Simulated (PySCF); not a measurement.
**UB3LYP/6-31G(d) (spherical functions) run of PO2 (phosphorus dioxide)**

Aim: the vertical ionisation energy of PO2 (phosphorus dioxide) at UB3LYP/6-31G* (spherical functions), from 2 runs. Input form: a Python script.

The results are computed with PySCF 2.14.0.

4 further runs of the same task are left out: 4 set aside as unsound or not needed. Runs told in other sessions of the task aren't counted.

## 1. The system as given

The species is PO2 (3 atoms), meant as a doublet with charge 0. SMILES: `[O]P=O`. Geometry: relaxed at GFN2-xTB.

Bond lengths: O1–P2 1.464 Å, P2–O3 1.464 Å. Angles: O1–P2–O3 123.4°.

## 2. The energy at UB3LYP/6-31G(d) (spherical functions)

Input file calc.py:

```python
from pyscf import gto, dft

molecule = gto.M(
    atom='O 0.331710 1.226310 0.317670; P -0.403940 0.077030 -0.212130; O 0.072230 -1.303340 -0.105540',
    max_memory=1860,
    basis='6-31g*',
    spin=1,
    verbose=4,
)

ks = dft.UKS(molecule)
ks.xc = 'b3lyp'
ks.conv_tol = 1e-10
ks.grids.level = 5
ks.kernel()
if not ks.converged:
    ks = ks.newton().run(ks.mo_coeff, ks.mo_occ)

e_tot = ks.e_tot
print(f'total energy: {e_tot:.8f} hartree')
```

The run is started by

```console
$ OMP_NUM_THREADS=1 python calc.py
```

The program printed:

```text
PySCF version 2.14.0

[INPUT] num. atoms = 3
[INPUT] num. electrons = 31
[INPUT] charge = 0
[INPUT] spin (= nelec alpha-beta = 2S) = 1
[INPUT] symmetry False subgroup None
[INPUT] Mole.unit = angstrom
[INPUT] Symbol           X                Y                Z      unit          X                Y                Z       unit  Magmom
[INPUT]  1 O      0.331710000000   1.226310000000   0.317670000000 AA    0.626841052779   2.317390043815   0.600309297991 Bohr   0.0
[INPUT]  2 P     -0.403940000000   0.077030000000  -0.212130000000 AA   -0.763335970757   0.145565603375  -0.400867602804 Bohr   0.0
[INPUT]  3 O      0.072230000000  -1.303340000000  -0.105540000000 AA    0.136494917977  -2.462955647191  -0.199441695187 Bohr   0.0

nuclear repulsion = 99.8915577987568
number of shells = 20
number of NR pGTOs = 105
number of NR cGTOs = 46
basis = 6-31g*
ecp = {}

[... 34 lines left out ...]
WARN: HOMO -0.290138080242867 >= LUMO -0.290138080242866
[... 54 lines left out ...]
converged SCF energy = -491.75972188951  <S^2> = 0.75473204  2S+1 = 2.0047265
total energy: -491.75972189 hartree
```

It took 8.1 s on 1 thread of Arm Neoverse V2, shared host; peak memory 0.27 GiB.

## 3. The singlet cation, same level

Input file mol.xyz:

```xyz
3

O      0.331710     1.226310     0.317670
P     -0.403940     0.077030    -0.212130
O      0.072230    -1.303340    -0.105540
```

Input file input.py:

```python
from pyscf import gto, dft

mol = gto.M(
    atom='mol.xyz',
    max_memory=1860,
    verbose=3,
    basis='6-31g*',
    charge=1,
    spin=0,
)

mf = dft.RKS(mol, xc='b3lyp')
mf.conv_tol = 1e-10
mf.grids.level = 5
mf.kernel()
if not mf.converged:
    mf = mf.newton().run(mf.mo_coeff, mf.mo_occ)

e_final = mf.e_tot
print('E = %.10f Eh' % e_final)
```

The run is started by

```console
$ OMP_NUM_THREADS=1 python input.py
```

The program printed:

```text
converged SCF energy = -491.323137600086
E = -491.3231376001 Eh
```

Wall time 4.2 s (1 thread of Arm Neoverse V2, shared host); peak memory 0.26 GiB.

## 4. Outcome

At UB3LYP/6-31G* (spherical functions):

| quantity | value |
| --- | --- |
| doublet PO2: total energy | -491.75972 Eh |
| doublet PO2: dipole moment | 1.82 D |
| doublet PO2: HOMO energy (highest over α and β) | -8.69 eV |
| doublet PO2: LUMO energy (lowest over α and β) | -5.54 eV |
| doublet PO2: ⟨S²⟩ | 0.755 |
| singlet cation: total energy | -491.32314 Eh |
| singlet cation: HOMO energy | -18.09 eV |
| singlet cation: LUMO energy | -15.07 eV |
| singlet cation: HOMO–LUMO gap | 3.03 eV |
| vertical ionisation energy (to the singlet cation) | 11.880 eV |

In words: Removing an electron at fixed nuclei costs 11.88 eV (1146 kJ/mol). Mulliken charges (doublet PO2) run from -0.41 on O1 to +0.81 on P2.
